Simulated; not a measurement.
Input file:

```yaml
crystal:
  periodic: [false, false, false]
  atoms:
    - {symbol: P, position_ang: [0.000000, 0.000000, 0.000000]}
    - {symbol: P, position_ang: [0.000000, 0.000000, 1.798000]}
basis:
  gaussian: {orbitals: "6-31G*"}
total_charge: 1
magnetization: {spin_polarized: false, initial_magnetization: 9}
correlation: {method: ccsdt_q, electrons: outside_noble_gas}
```

```sh
$ dft run in.yaml --threads 1 --pin off --events-out ev --progress --plain --max-ram 2393MiB
```

How does this run end?

Converged. The settings were drawn as a stress test.
```
589 factors; integrals over basis functions are off by at most 1.2e-7 eV
mean field evaluation 1: about -18499.2741 eV, gradient 1.4e1 eV
mean field evaluation 2: about -18499.6500 eV, gradient 1.4e1 eV
mean field evaluation 4: about -18501.8479 eV, gradient 5.5e-1 eV
mean field evaluation 8: about -18501.8776 eV, gradient 1.2e-1 eV
mean field evaluation 16: about -18501.4243 eV, gradient 4.7e0 eV
a density is far from that of the atoms, so the factors are made again for it
643 factors; integrals over basis functions are off by at most 2.1e-8 eV
mean field evaluation 32: about -18501.8778 eV, gradient 1.4e-4 eV
mean field -18501.87778101 eV, -679.9314674288 hartree, gradient 2.9e-6 eV, S^2 24.750000; 1 other end points of the search recorded, 0 dependent functions left out
10 core orbitals not correlated: weight in the atoms' cores, before any rotation towards them, 1.000 or more for the frozen orbitals, at most 0.000 for the correlated occupied ones
reference -18501.87778101 eV, -679.9314674288 hartree; 9, 0 occupied and 19, 28 virtual orbitals, 643 factors
second order -1.02231831 eV of doubles, -0.00000003 eV of singles
cycle   1  -1.25153034 eV  change   -2.3e-1 eV  update   3.5e-2
cycle   2  -1.34519149 eV  change   -9.4e-2 eV  update   1.3e-2
cycle   3  -1.34806665 eV  change   -2.9e-3 eV  update   3.8e-3
cycle   4  -1.34737011 eV  change    7.0e-4 eV  update   8.7e-4
cycle   5  -1.34709624 eV  change    2.7e-4 eV  update   2.9e-4
cycle   6  -1.34715714 eV  change   -6.1e-5 eV  update   6.7e-5
cycle   7  -1.34717835 eV  change   -2.1e-5 eV  update   1.4e-5
cycle   8  -1.34717351 eV  change    4.8e-6 eV  update   3.4e-6
cycle   9  -1.34717201 eV  change    1.5e-6 eV  update   9.3e-7
cycle  10  -1.34717230 eV  change   -2.9e-7 eV  update   2.0e-7
perturbative correction -0.00024541 eV, -0.0000090188 hartree
Total energy: -18503.22519872 eV, -679.9809841165 hartree
```

Cost: a run of the CCSDT(Q)/6-31G* calculation behind this (2 atoms in its input) took 2.2 s of wall time on one thread of Arm Neoverse V2. The host was shared with other jobs. The program was a development build.
